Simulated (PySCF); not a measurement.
Isomers of C4H5F. Theory: TDDFT wB97X-D/def2-SVPD, vertical, gas phase, core orbitals frozen in the response in PySCF. Geometries: PBE0-D3(BJ)/def2-SVP; one conformer of each isolated species. Triplets are in the Tamm–Dancoff approximation. 'Strongest' means the level of largest summed f among the lowest 10 singlets; it needn't be the same kind of state in each.

Question: Rank by computed HOMO–LUMO gap, lowest first.
A. `FC=C1CC1`
B. `C=CC(=C)F`
C. `F[C@]12C[C@H]1C2`
D. `[C@H](F)(C)C#C`
E. `FC1=CCC1`
F. `C=C1C[C@@H]1F`

Answer: B (9.42 eV), F (10.97 eV), A (11.14 eV), E (11.39 eV), C (11.57 eV), D (12.02 eV).

| SMILES | gap (eV) | strongest (eV) | LUMO (eV) | HOMO (eV) | S1 (eV) | first f ≥ 0.01 (nm) | S1 mainly |
| --- | --- | --- | --- | --- | --- | --- | --- |
| C=CC(=C)F | 9.42 | 5.87 | 0.61 | -8.80 | 5.87 | 211 | H→L (98%) |
| C=C1C[C@@H]1F | 10.97 | 7.20 | 1.21 | -9.76 | 6.20 | 185 | H-1→L (95%) |
| FC=C1CC1 | 11.14 | 7.26 | 2.00 | -9.13 | 7.18 | 173 | H→L+1 (75%) |
| FC1=CCC1 | 11.39 | 7.28 | 2.41 | -8.98 | 7.14 | 170 | H→L+1 (84%) |
| F[C@]12C[C@H]1C2 | 11.57 | 9.31 | 2.54 | -9.04 | 7.30 | 170 | H→L (94%) |
| C#C[C@H](C)F | 12.02 | 9.48 | 1.99 | -10.03 | 6.24 | 154 | H→L (74%) |

H and L stand for HOMO and LUMO.

Run times: 6 timed runs behind this (TDDFT wB97X-D/def2-SVPD; inputs of 10 atoms) took 18 to 70 s of wall time each (median 21 s), on one thread of Arm Neoverse V1 (where recorded). Some hosts were shared with other jobs, which can slow a run.
